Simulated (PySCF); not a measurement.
Structure problem from calculated spectra and properties.

Elements present: C, H, N and O. Monoisotopic mass: 67.0058 u.

- 13C NMR: chemical shifts (computed TMS as zero) by class: 198.9 (1 C), 110.9 (1 C), 6.5 (1 C) ppm [GIAO B97-2/pcSseg-2]
- Dipole: 3.72 D [B97-2/pcSseg-2]
- Rotational structure: rotational constants A, B, C: 30.055, 2.825, 2.582 GHz [PBE0-D3(BJ)/def2-TZVP]
- 1H NMR: chemical shifts (computed TMS as zero) by class: 3.50 (1 H) ppm [GIAO B97-2/pcSseg-2]
- NMR, other nuclei: isotropic shieldings of nuclei other than C and H, by class: -64 (1 N), -48 (1 O) ppm [GIAO B97-2/pcSseg-2]

Electronic properties: PySCF, gas phase, density fitting. Levels stand in brackets. Geometry: PBE0-D3(BJ)/def2-TZVP; no solvent, vibrations or thermal averaging. NMR classes are plain means over equivalent atoms (diastereotopic ones count apart unless rotation or inversion swaps them), as if these changed places fast.

Question: Which formula fits the mass and the elements?

Answer: C3HNO (calculated 67.0058). No other formula that holds each of these elements comes within 0.0003 u with a fitting electron parity and a possible valence count.

Question: Propose a structure and show how it fits.

Answer: Numbering: `[N:1]#[C:2][CH:3]=[C:4]=[O:5]`. Its formula, C3HNO, gives 4 degrees of unsaturation: 0 rings and 4 π bonds in the structure found. 3 carbons fall into 3 classes; from least to most shielded: central carbon of a ketene [C4] (198.9 ppm), nitrile carbon [C2] (110.9 ppm), outer carbon of cumulated double bonds [C3] (6.5 ppm). The one hydrogen (3.50 ppm): hydrogen on carbon. The other shieldings belong to: -64 ppm, nitrile nitrogen [N1]; -48 ppm, oxygen bonded to C [O5]. The optimised geometry has point group Cs and is an asymmetric top. Structure: cyanoketene, `N#CC=C=O`. The assignments are read from this structure; whether some other isomer fits the data as well wasn't checked.

Wall times with 6 atoms in the input: B97-2/pcSseg-2 NMR shielding, 18 s; PBE0-D3(BJ)/def2-TZVP geometry optimisation, 69 s. They ran on one thread of Arm Neoverse N1. This isn't a like-for-like benchmark. The hosts were shared with other jobs.
